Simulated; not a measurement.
## Molecular dynamics of H$_{6}$OSi

Input:

```yaml
crystal:
  periodic: [false, false, false]
  atoms:
    - { symbol: Si, position_ang: [-0.489, 0.4974, -0.3811] }
    - { symbol: O, position_ang: [0.6955, -1.0715, 0.2387] }
    - { symbol: H, position_ang: [-0.8691, -0.2377, -1.6001] }
    - { symbol: H, position_ang: [-1.7266, 0.6338, 0.372] }
    - { symbol: H, position_ang: [0.2149, 1.6743, -0.873] }
    - { symbol: H, position_ang: [0.8804, -0.2219, 1.185] }
    - { symbol: H, position_ang: [0.4638, 0.663, 1.2283] }
    - { symbol: H, position_ang: [0.8302, -1.9373, -0.1699] }
magnetization:
  spin_polarized: true
basis:
  gaussian: { orbitals: def2-SVP }
hamiltonian:
  xc: pbe0
  dispersion: d4
md:
  timestep: 0.5
  n_steps: 150
  ensemble: nve
  temperature: 300.0
  initial_velocities: maxwell_boltzmann
  seed: 20977
```

Launched with:

```bash
$ dft run input.yaml --threads 1 --pin off --max-ram 2048MiB --backend cpu --events-out ev --progress --plain --runs-dir out
```

It starts from a rough guess of a transition structure, not a stationary point.

Output, in part (step lines, the closing report, with atoms numbered from 0):

```
md step     0: t =     0.00 fs  T =   300.0 K  F+E_penalty+E_count = -10010.12477294 eV  E_kin = 0.232668 eV  conserved = -10009.89210494 eV  (24 SCF iters)
md step     1: t =     0.50 fs  T =   313.2 K  F+E_penalty+E_count = -10010.13505872 eV  E_kin = 0.242913 eV  conserved = -10009.89214601 eV  (24 SCF iters)
md step     2: t =     1.00 fs  T =   331.4 K  F+E_penalty+E_count = -10010.14924261 eV  E_kin = 0.257055 eV  conserved = -10009.89218767 eV  (25 SCF iters)
md step     3: t =     1.50 fs  T =   353.9 K  F+E_penalty+E_count = -10010.16669552 eV  E_kin = 0.274473 eV  conserved = -10009.89222271 eV  (25 SCF iters)
md step     4: t =     2.00 fs  T =   379.9 K  F+E_penalty+E_count = -10010.18688895 eV  E_kin = 0.294637 eV  conserved = -10009.89225217 eV  (24 SCF iters)
md step     5: t =     2.50 fs  T =   408.9 K  F+E_penalty+E_count = -10010.20937913 eV  E_kin = 0.317099 eV  conserved = -10009.89228058 eV  (24 SCF iters)
md step     6: t =     3.00 fs  T =   440.2 K  F+E_penalty+E_count = -10010.23374055 eV  E_kin = 0.341431 eV  conserved = -10009.89230933 eV  (24 SCF iters)
[... lines left out ...]
Total energy: -10011.98196794 eV, -367.9335509568 hartree
Atom 0 at    -0.393591     0.294584    -0.473673 Å, force     0.103947    -3.902357     0.541899 eV/Å
Atom 1 at     0.458863    -1.219591    -0.256022 Å, force     0.274112     3.058264    -0.134885 eV/Å
Atom 2 at    -1.461563     0.014879    -1.452771 Å, force    -0.210483     0.282258    -0.532013 eV/Å
Atom 3 at    -1.136081     0.455605     0.791306 Å, force     0.045111     0.633871     0.367288 eV/Å
Atom 4 at     0.454108     1.407477    -0.893395 Å, force     0.469640     0.209954     0.017480 eV/Å
Atom 5 at     1.421541     4.711736     6.478961 Å, force    -0.023714    -0.270109    -0.228030 eV/Å
Atom 6 at     1.370065     4.123661     5.983034 Å, force     0.023689     0.269965     0.227894 eV/Å
Atom 7 at     0.243132    -2.137768    -0.333325 Å, force    -0.682302    -0.281845    -0.259634 eV/Å
Dipole moment:    -0.123032    -0.032217    -0.077084 e Å
```

The steps, from the saved trajectory:

| time (fs) | T (K) | potential energy less start (eV) | conserved less start (meV/atom) |
| --- | --- | --- | --- |
| 0 | 300 | 0.000 | 0.00 |
| 2.5 | 409 | -0.085 | -0.02 |
| 5 | 581 | -0.218 | -0.02 |
| 7.5 | 858 | -0.432 | 0.04 |
| 10 | 1411 | -0.862 | -0.04 |
| 12.5 | 2054 | -1.361 | -0.08 |
| 15 | 2586 | -1.774 | -0.11 |
| 17.5 | 2850 | -1.980 | -0.23 |
| 20 | 2572 | -1.764 | -0.16 |
| 22.5 | 2032 | -1.343 | 0.04 |
| 25 | 1997 | -1.316 | 0.04 |
| 27.5 | 2489 | -1.699 | -0.14 |
| 30 | 2840 | -1.971 | -0.17 |
| 32.5 | 2842 | -1.973 | -0.14 |
| 35 | 2544 | -1.741 | -0.08 |
| 37.5 | 2143 | -1.429 | 0.00 |
| 40 | 1891 | -1.234 | -0.02 |
| 42.5 | 1773 | -1.143 | -0.01 |
| 45 | 1793 | -1.158 | 0.02 |
| 47.5 | 2032 | -1.344 | -0.04 |
| 50 | 2355 | -1.594 | -0.05 |
| 52.5 | 2637 | -1.813 | -0.08 |
| 55 | 2818 | -1.954 | -0.14 |
| 57.5 | 2717 | -1.876 | -0.15 |
| 60 | 2318 | -1.566 | -0.09 |
| 62.5 | 1925 | -1.261 | 0.00 |
| 65 | 1907 | -1.246 | 0.03 |
| 67.5 | 2334 | -1.578 | -0.07 |
| 70 | 2805 | -1.945 | -0.19 |
| 72.5 | 2922 | -2.035 | -0.14 |
| 75 | 2694 | -1.857 | -0.09 |

All steps were run. The conserved energy stayed within 0.25 meV per atom of its start (net change -0.086 meV per atom), so the integration is sound. The kinetic energy rose, since the run started high on the potential surface and went downhill. It ends in pieces (H2 + H4OSi), so much of that is their flight and rotation, not heat. A run of 0.075 ps of so small a system gives no equilibrium averages. The orbitals were unrestricted but ended closed-shell.

The planned step would form Si1–H7, O2–H6 and break Si1–O2, H6–H7. These pairs go: Si1–H7 1.88 → 7.71 Å, O2–H6 1.29 → 9.03 Å, Si1–O2 2.06 → 1.75 Å, H6–H7 0.98 → 0.77 Å. In the last frame they stand as before the step (other bonds may differ from the relaxed reactants and products). It ends as H2 + H4OSi. Pairs count as bonded within 1.25 times the sum of covalent radii (0.12 Å more for H–H).

Last frame:

```xyz
8
Properties=species:S:1:pos:R:3
Si -0.394 0.295 -0.474
O 0.459 -1.220 -0.256
H -1.462 0.015 -1.453
H -1.136 0.456 0.791
H 0.454 1.407 -0.893
H 1.421 4.712 6.479
H 1.370 4.124 5.983
H 0.243 -2.138 -0.333
```

The run took 5.1 min on 1 thread of Arm Neoverse V1 (shared host), peak memory 0.13 GiB.
